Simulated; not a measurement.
The input, for the program:

```yaml
crystal:
  periodic: [false, false, false]
  atoms:
    - {symbol: B, position_ang: [-2.281025, 0.000000, 0.000000]}
    - {symbol: H, position_ang: [-2.877758, 1.033571, 0.000000]}
    - {symbol: H, position_ang: [-2.877758, -1.033571, 0.000000]}
    - {symbol: H, position_ang: [-0.604025, 0.000000, 0.000000]}
    - {symbol: S, position_ang: [0.968975, 0.000000, 0.000000]}
basis:
  gaussian: {orbitals: cc-pVDZ}
magnetization: {spin_polarized: false, initial_magnetization: 2}
hamiltonian: {xc: hf}
output: {forces: true, orbitals: {seedname: orbitals}}
```

```sh
$ dft run in.yaml --threads 1 --pin off --events-out ev --progress --plain --max-ram 2393MiB
```

Question: Roughly how long does this take on 1 thread of Arm Neoverse V1, shared host, and how much host memory?

Answer: 0.93 s wall and 0.08 GiB.

```
454 factors; integrals over basis functions are off by at most 1.6e-3 eV
mean field evaluation 1: about -11531.7906 eV, gradient 1.1e1 eV
mean field evaluation 2: about -11531.8108 eV, gradient 1.1e1 eV
mean field evaluation 4: about -11532.6432 eV, gradient 1.6e0 eV
mean field evaluation 8: about -11532.6614 eV, gradient 5.4e-3 eV
mean field evaluation 16: about -11500.5364 eV, gradient 5.4e1 eV
mean field evaluation 32: about -11532.6528 eV, gradient 1.9e-2 eV
mean field evaluation 64: about -11532.6617 eV, gradient 5.4e-2 eV
mean field evaluation 96: about -11532.6142 eV, gradient 1.6e0 eV
mean field -11532.66145047 eV, -423.8174911859 hartree, gradient 5.5e-6 eV, S^2 2.000000; 4 other end points of the search recorded, 0 dependent functions left out
the calculation of the forces begins
reference -11532.66145047 eV, -423.8174911859 hartree; 13, 11 occupied and 34, 36 virtual orbitals, 454 factors
Total energy: -11532.66145047 eV, -423.8174911859 hartree
Atom 0 at    -2.281025     0.000000     0.000000 Å, force    -0.019529     0.000000     0.000000 eV/Å
Atom 1 at    -2.877758     1.033571     0.000000 Å, force     0.355851     0.236530    -0.000000 eV/Å
Atom 2 at    -2.877758    -1.033571     0.000000 Å, force     0.355851    -0.236530     0.000000 eV/Å
Atom 3 at    -0.604025     0.000000     0.000000 Å, force     0.294227    -0.000000    -0.000000 eV/Å
Atom 4 at     0.968975     0.000000     0.000000 Å, force    -0.986401     0.000000     0.000000 eV/Å
Dipole moment:    -0.526855    -0.000000    -0.000000 e Å
```

Forces (eV/Å):
```
B   -0.020  0.000  0.000
H    0.356  0.237  0.000
H    0.356 -0.237  0.000
H    0.294  0.000  0.000
S   -0.986  0.000  0.000
```
